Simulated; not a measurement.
in.yaml

```yaml
crystal:
  periodic: [false, false, false]
  atoms:
    - {symbol: B, position_ang: [-1.437106, 0.000000, 0.000000]}
    - {symbol: H, position_ang: [-2.033839, 1.033571, 0.000000]}
    - {symbol: H, position_ang: [-2.033839, -1.033571, 0.000000]}
    - {symbol: H, position_ang: [0.097894, 0.000000, 0.000000]}
    - {symbol: N, position_ang: [1.394894, 0.000000, 0.000000]}
basis:
  gaussian: {orbitals: cc-pVDZ}
magnetization: {spin_polarized: false, initial_magnetization: 7}
correlation: {method: mp2, electrons: valence}
```

```sh
$ dft run in.yaml --threads 1 --pin off --events-out ev --progress --plain --max-ram 2393MiB
```

(1) What does the program do with this input?

Answers

(1) Converged. The settings were drawn as a stress test.
```
397 factors; integrals over basis functions are off by at most 1.2e-3 eV
mean field evaluation 1: about -2178.7521 eV, gradient 1.8e1 eV
mean field evaluation 2: about -2178.7541 eV, gradient 1.8e1 eV
mean field evaluation 4: about -2181.0485 eV, gradient 2.1e0 eV
mean field evaluation 8: about -2181.0922 eV, gradient 1.4e-2 eV
mean field evaluation 16: about -2181.0922 eV, gradient 1.4e-2 eV
mean field evaluation 32: about -2181.0922 eV, gradient 5.3e-6 eV
mean field evaluation 64: about -2181.1252 eV, gradient 6.4e-7 eV
mean field evaluation 96: about -2181.0916 eV, gradient 9.7e-2 eV
mean field evaluation 128: about -2181.2235 eV, gradient 7.2e-1 eV
mean field evaluation 160: about -2181.0886 eV, gradient 3.2e-1 eV
a density is far from that of the atoms, so the factors are made again for it
425 factors; integrals over basis functions are off by at most 1.2e-3 eV
mean field evaluation 192: about -2181.0846 eV, gradient 6.5e-1 eV
mean field evaluation 224: about -2181.5476 eV, gradient 1.4e-1 eV
mean field evaluation 256: about -2181.0923 eV, gradient 2.1e-3 eV
mean field evaluation 288: about -2180.4131 eV, gradient 6.5e0 eV
mean field evaluation 320: about -2180.8760 eV, gradient 4.0e0 eV
mean field evaluation 352: about -2181.1266 eV, gradient 6.4e-2 eV
mean field -2181.54876064 eV, -80.1704382465 hartree, gradient 2.6e-6 eV, S^2 15.750000; 14 other end points of the search recorded, 0 dependent functions left out
mean field evaluation 384: about -2181.2647 eV, gradient 1.7e-2 eV
mean field evaluation 416: about -2181.3023 eV, gradient 6.2e-1 eV
mean field evaluation 448: about -2181.1670 eV, gradient 4.0e-1 eV
2 core orbitals not correlated: weight in the atoms' cores, before any rotation towards them, 1.000 or more for the frozen orbitals, at most 0.000 for the correlated occupied ones
reference -2181.54876064 eV, -80.1704382465 hartree; 9, 2 occupied and 32, 39 virtual orbitals, 425 factors
second order -3.84840429 eV of doubles, -0.09046443 eV of singles
Total energy: -2185.48762936 eV, -80.3151890024 hartree
```

The MP2/cc-pVDZ run behind this (5 atoms in its input) took 2.5 s on one thread of Arm Neoverse V1. The host was shared with other jobs. The program was a development build.
